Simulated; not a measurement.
Reaction (substitution at a C–S bond): `CCCSCC` + NH₃ → `CCCN` + `CCS`

Isolated molecules relaxed with PBE0-D4/def2-TZVP; ΔE leaves out vibrations. CCSD(T)/CBS adds triple-zeta CCSD(T) − MP2 to the extrapolated MP2 energy (def2 sets, frozen cores). This one scheme is used for every species. Functionals use def2-TZVPP. B3LYP here is the variant with VWN-RPA as its local correlation; programs differ in this. Each species was taken in one conformer, which may not be the lowest.

Question: Is it downhill or uphill in electronic energy at CCSD(T)/CBS, and by how much? (Best estimate.)

Answer: the program gave: Uphill: ΔE = +8.6 kcal/mol.

Question: What do these levels give: PBE0-D4, r2SCANh-D4, ωB97M-V, B2PLYP, PBE, PBE0, B3LYP, LC-ωPBE, CCSD(T)/def2-TZVPP, HF/def2-QZVPP, MP2/def2-QZVPP, MP2/CBS(def2)? (An estimate is asked.)

Answer: Computed: PBE0-D4 7.9, r2SCANh-D4 7.9, ωB97M-V 7.7, B2PLYP 6.8, PBE 6.5, PBE0 6.3, B3LYP 5.2, LC-ωPBE 6.1, CCSD(T)/def2-TZVPP 7.7, HF/def2-QZVPP 3.5, MP2/def2-QZVPP 10.1, MP2/CBS(def2) 10.4 kcal/mol.

Largest T1 diagnostic among the species: 0.009.

At CCSD(T), def2-SVP lies −4.8 kcal/mol from the extrapolated value and def2-TZVPP −0.9 kcal/mol. In def2-TZVPP, CCSD(T) changes the Hartree–Fock value by +4.3 kcal/mol (the triples alone add +0.9 kcal/mol) and MP2 changes it by +6.1 kcal/mol. The D4 term adds +2.5 kcal/mol with B3LYP and +1.5 kcal/mol with PBE0; it sums over pairs of atoms, weighted by their polarisabilities, and B3LYP, whose exchange is more repulsive, gets the larger term.

Wall-clock times of runs on species here (4 to 18 atoms): LC-wPBE/def2-TZVPP single point (4 runs), 0.75 to 6.5 s each on 2 to 4 threads, plus one NVIDIA H100 GPU for one of the runs; PBE0-D4/def2-TZVP vibrational analysis (3 runs), 7.5 s to 1.7 min each on 2 to 4 threads. They ran on various AMD EPYC, Arm Neoverse and Intel Xeon processors. The hosts and some GPUs were shared, so the times are rough. The program was a development build.
